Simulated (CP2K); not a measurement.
**U-revPBE-D3(BJ)/TZV2P-MOLOPT-PBE-GTH (core potential) run of CH5Si (SMILES C[SiH2])**

What is the vertical ionisation energy of CH5Si at U-revPBE-D3(BJ)/TZV2P-MOLOPT-PBE-GTH (core potential)? 

Program for the calculation: CP2K 2026.2.

## 1. The molecule

The species is CH5Si (7 atoms), meant as a doublet with charge 0. SMILES: `C[SiH2]`. Geometry: relaxed at PBE0-D4/def2-TZVP.

Bond lengths: C1–Si2 1.875 Å, C1–H3 1.094 Å, C1–H4 1.092 Å, C1–H5 1.092 Å, Si2–H6 1.491 Å, Si2–H7 1.490 Å. Angles: C1–Si2–H6 111.8°, C1–Si2–H7 111.8°, Si2–C1–H3 110.5°, Si2–C1–H4 110.8°, Si2–C1–H5 110.8°, H6–Si2–H7 109.5°, H3–C1–H4 108.1°, H3–C1–H5 108.2°, H4–C1–H5 108.3°.

## 2. A single-point energy at U-revPBE-D3(BJ)/TZV2P-MOLOPT-PBE-GTH (core potential)

Input file job.inp:

```
&GLOBAL
   PROJECT_NAME job
   RUN_TYPE ENERGY
   PRINT_LEVEL MEDIUM
&END

&FORCE_EVAL
   METHOD QS
   &DFT
      BASIS_SET_FILE_NAME BASIS_MOLOPT_UZH
      POTENTIAL_FILE_NAME POTENTIAL_UZH
      CHARGE 0
      MULTIPLICITY 2
      UKS T
      ! Quickstep
      &QS
         METHOD GPW
         EPS_DEFAULT 1.0E-10
      &END
      ! real-space grids
      &MGRID
         CUTOFF 400
         REL_CUTOFF 50
         NGRIDS 4
      &END
      &POISSON
         PERIODIC NONE
         POISSON_SOLVER MULTIPOLE
      &END
      ! SCF settings
      &SCF
         SCF_GUESS ATOMIC
         EPS_SCF 1.0E-06
         MAX_SCF 50
         &OT ON
            MINIMIZER DIIS
            PRECONDITIONER FULL_ALL
         &END
         &OUTER_SCF
            EPS_SCF 1.0E-06
            MAX_SCF 5
         &END
      &END
      &XC
         &XC_FUNCTIONAL
            &PBE
               PARAMETRIZATION REVPBE
            &END
         &END
         &VDW_POTENTIAL
            POTENTIAL_TYPE PAIR_POTENTIAL
            &PAIR_POTENTIAL
               TYPE DFTD3(BJ)
               PARAMETER_FILE_NAME dftd3.dat
               REFERENCE_FUNCTIONAL revPBE
               R_CUTOFF 15
            &END
         &END
      &END
      ! extra output
      &PRINT
         &MOMENTS
            PERIODIC F
            REFERENCE COM
            MAX_MOMENT 1
         &END
         &MO_CUBES
            NLUMO 1
            NHOMO -1
            WRITE_CUBE F
         &END
         &HIRSHFELD OFF
         &END
      &END
   &END
   ! structure
   &SUBSYS
      ! box in angstrom
      &CELL
         ABC [angstrom] 9.5 10.2 8.6
         PERIODIC NONE
      &END
      &COORD
         UNIT bohr
         C     -0.2316804    -1.5178280     0.1799019
         Si     0.3329697     1.9554886     0.5933740
         H     -0.3870159    -1.9934721    -1.8266093
         H      1.3212965    -2.6140581     0.9817127
         H     -1.9787322    -2.0932496     1.1139936
         H     -1.7980744     3.4891903    -0.4265112
         H      2.7412367     2.7741180    -0.6160507
      &END
      &TOPOLOGY
         &CENTER_COORDINATES
         &END
      &END
      &KIND C
         BASIS_SET TZV2P-MOLOPT-PBE-GTH-q4
         POTENTIAL GTH-PBE-q4
      &END
      &KIND Si
         BASIS_SET TZV2P-MOLOPT-PBE-GTH-q4
         POTENTIAL GTH-PBE-q4
      &END
      &KIND H
         BASIS_SET TZV2P-MOLOPT-PBE-GTH-q1
         POTENTIAL GTH-PBE-q1
      &END
   &END
&END
```

On the command line:

```
$ OMP_NUM_THREADS=1 cp2k.psmp job.inp > job.out
```

Standard output:

```text
CP2K| version string:                                       CP2K version 2026.2
[...]
 GLOBAL| Method name                                                        CP2K
[...]
 GLOBAL| Run type                                                         ENERGY
[...]
 DFT| Spin unrestricted (spin-polarized) Kohn-Sham calculation               UKS
 DFT| Multiplicity                                                             2
[...]
 DFT| Charge                                                                   0
[...]
 FUNCTIONAL| PBE:
[...]
 QS| Method:                                                                 GPW
[...]
 QS| Density cutoff [a.u.]:                                                200.0
[...]
 QS| Relative density cutoff [a.u.]:                                        25.0
[...]
                             - Atoms:                                          7
[...]
                             - Spherical basis functions:                    128
[...]
 Number of electrons:                                                          7
[...]
     1 OT DIIS     0.15E+00    2.0     0.10125591       -10.7819152915 -1.08E+01
[...]
    23 OT DIIS     0.15E+00    1.9     0.00000098       -12.5663629711 -9.81E-10
  *** SCF run converged in    23 steps ***
[...]
  Overlap energy of the core charge distribution:               0.00000091751166
  Self energy of the core charge distribution:                -30.62162963793558
  Core Hamiltonian energy:                                      8.84747590253686
  Hartree energy:                                              13.95151475661152
  Exchange-correlation energy:                                 -4.73379083270443
  Dispersion energy:                                           -0.00993407707258
  Total energy:                                               -12.56636297105254
[...]
                     Mulliken Population Analysis
 #  Atom  Element  Kind  Atomic population (alpha,beta) Net charge  Spin moment
       1     C        1         2.036998     2.033296    -0.070294     0.003701
       2     Si       2         2.351190     1.428617     0.220193     0.922573
       3     H        3         0.512837     0.484262     0.002902     0.028575
       4     H        3         0.496160     0.495719     0.008122     0.000441
       5     H        3         0.496164     0.495746     0.008090     0.000418
       6     H        3         0.553381     0.531230    -0.084611     0.022151
       7     H        3         0.553271     0.531131    -0.084402     0.022140
 # Total charge and spin        7.000000     6.000000    -0.000000     1.000000
[...]
  Dipole moment [Debye]
    X= -0.1537690E+00 Y= -0.9553055E+00 Z= -0.1109307E+00  Total=      0.9739400
[...]
 WARNING : did not converge in ot_eigensolver
 number of iterations          299  exceeded maximum
 current gradient / target gradient   7.9746927089034616E-005  /    1.0000000000000001E-005
[...]
 HOMO - LUMO gap [eV] :    5.192430
 ENERGY| Total FORCE_EVAL ( QS ) energy [hartree]            -12.566362971052538
[...]
```

Wall time 51 s (1 thread of Intel Xeon 6975P-C (Granite Rapids), shared host); peak memory 0.94 GiB.

## 3. The singlet cation at the same level

Input file run.inp:

```
&GLOBAL
 PROJECT_NAME run
 RUN_TYPE ENERGY
 PRINT_LEVEL MEDIUM
&END GLOBAL

&FORCE_EVAL
 METHOD QUICKSTEP
 &DFT
  BASIS_SET_FILE_NAME BASIS_MOLOPT_UZH
  POTENTIAL_FILE_NAME POTENTIAL_UZH
  CHARGE 1
  &QS
   METHOD GPW
   EPS_DEFAULT 1.0E-10
  &END QS
  &MGRID
   CUTOFF 400
   REL_CUTOFF 50
   NGRIDS 4
  &END MGRID
  &POISSON
   PERIODIC NONE
   POISSON_SOLVER MULTIPOLE
  &END POISSON
  &SCF
   SCF_GUESS ATOMIC
   EPS_SCF 1.0E-06
   MAX_SCF 150
   ADDED_MOS 5
   &DIAGONALIZATION
    ALGORITHM STANDARD
   &END DIAGONALIZATION
   &MIXING
    METHOD BROYDEN_MIXING
    ALPHA 0.3
    NBUFFER 8
   &END MIXING
  &END SCF
  &XC
   &XC_FUNCTIONAL
    &PBE
     PARAMETRIZATION REVPBE
    &END PBE
   &END XC_FUNCTIONAL
   &VDW_POTENTIAL
    POTENTIAL_TYPE PAIR_POTENTIAL
    &PAIR_POTENTIAL
     TYPE DFTD3(BJ)
     PARAMETER_FILE_NAME dftd3.dat
     REFERENCE_FUNCTIONAL revPBE
     R_CUTOFF 15
    &END PAIR_POTENTIAL
   &END VDW_POTENTIAL
  &END XC
  &PRINT
   &MOMENTS
    PERIODIC F
    REFERENCE COM
    MAX_MOMENT 1
   &END MOMENTS
   &MO ON
    ENERGIES T
    OCCUPATION_NUMBERS T
    NDIGITS 6
    &EACH
     QS_SCF 0
    &END EACH
    ADD_LAST NUMERIC
   &END MO
   &HIRSHFELD OFF
   &END HIRSHFELD
  &END PRINT
 &END DFT
 &SUBSYS
  &CELL
   ABC 9.5 10.2 8.6
   PERIODIC NONE
  &END CELL
  &COORD
   C     -0.122600    -0.803200     0.095200
   Si     0.176200     1.034800     0.314000
   H     -0.204800    -1.054900    -0.966600
   H      0.699200    -1.383300     0.519500
   H     -1.047100    -1.107700     0.589500
   H     -0.951500     1.846400    -0.225700
   H      1.450600     1.468000    -0.326000
  &END COORD
  &TOPOLOGY
   &CENTER_COORDINATES
   &END CENTER_COORDINATES
  &END TOPOLOGY
  &KIND C
   BASIS_SET TZV2P-MOLOPT-PBE-GTH-q4
   POTENTIAL GTH-PBE-q4
  &END KIND
  &KIND Si
   BASIS_SET TZV2P-MOLOPT-PBE-GTH-q4
   POTENTIAL GTH-PBE-q4
  &END KIND
  &KIND H
   BASIS_SET TZV2P-MOLOPT-PBE-GTH-q1
   POTENTIAL GTH-PBE-q1
  &END KIND
 &END SUBSYS
&END FORCE_EVAL
```

On the command line:

```
$ OMP_NUM_THREADS=1 cp2k.psmp -i run.inp -o run.out
```

Standard output, cut to the lines that bear on the results:

```text
CP2K| version string:                                       CP2K version 2026.2
[...]
 GLOBAL| Method name                                                        CP2K
[...]
 GLOBAL| Run type                                                         ENERGY
[...]
 DFT| Spin restricted Kohn-Sham (RKS) calculation                            RKS
 DFT| Multiplicity                                                             1
[...]
 DFT| Charge                                                                   1
[...]
 FUNCTIONAL| PBE:
[...]
 QS| Method:                                                                 GPW
[...]
 QS| Density cutoff [a.u.]:                                                200.0
[...]
 QS| Relative density cutoff [a.u.]:                                        25.0
[...]
                             - Atoms:                                          7
[...]
                             - Spherical basis functions:                    128
[...]
 Number of electrons:                                                         12
[...]
     1 NoMix/Diag. 0.30E+00    1.3     0.78343578       -11.5135687828 -1.15E+01
[...]
    23 Broy./Diag. 0.30E+00    1.4     0.00000044       -12.2652771017  5.68E-08
  *** SCF run converged in    23 steps ***
[...]
  Overlap energy of the core charge distribution:               0.00000091751157
  Self energy of the core charge distribution:                -30.62162963793558
  Core Hamiltonian energy:                                      8.53433478823777
  Hartree energy:                                              14.28071392068437
  Exchange-correlation energy:                                 -4.44876301316937
  Dispersion energy:                                           -0.00993407703188
  Total energy:                                               -12.26527710170312
[...]
                     Mulliken Population Analysis
 #  Atom  Element  Kind  Atomic population                           Net charge
       1     C        1          4.014409                             -0.014409
       2     Si       2          3.225380                              0.774620
       3     H        3          0.923555                              0.076445
[...]
  Dipole moment [Debye]
    X=  0.1691655E+00 Y=  0.8439749E+00 Z=  0.7944772E+00  Total=      1.1713687
 ENERGY| Total FORCE_EVAL ( QS ) energy [hartree]            -12.265277101703122
[...]
```

It took 35 s on 1 thread of Intel Xeon 6975P-C (Granite Rapids), shared host; peak memory 1.3 GiB.

## 4. Summary of results

At U-revPBE-D3(BJ)/TZV2P-MOLOPT-PBE-GTH (core potential):

| quantity | value |
| --- | --- |
| doublet CH5Si: total energy | -12.56636 Eh |
| doublet CH5Si: dipole moment | 0.97 D |
| doublet CH5Si: HOMO energy (highest over α and β) | -4.81 eV |
| doublet CH5Si: LUMO energy (lowest over α and β) | -2.67 eV |
| doublet CH5Si: dispersion energy | -26.08 kJ/mol |
| doublet CH5Si: ⟨S²⟩ | 0.754 |
| singlet cation: total energy | -12.26528 Eh |
| singlet cation: HOMO energy | -14.57 eV |
| singlet cation: LUMO energy | -11.26 eV |
| singlet cation: HOMO–LUMO gap | 3.30 eV |
| singlet cation: dispersion energy | -26.08 kJ/mol |
| vertical ionisation energy (to the singlet cation) | 8.193 eV |

In words: Removing an electron at fixed nuclei costs 8.19 eV (189 kcal/mol).
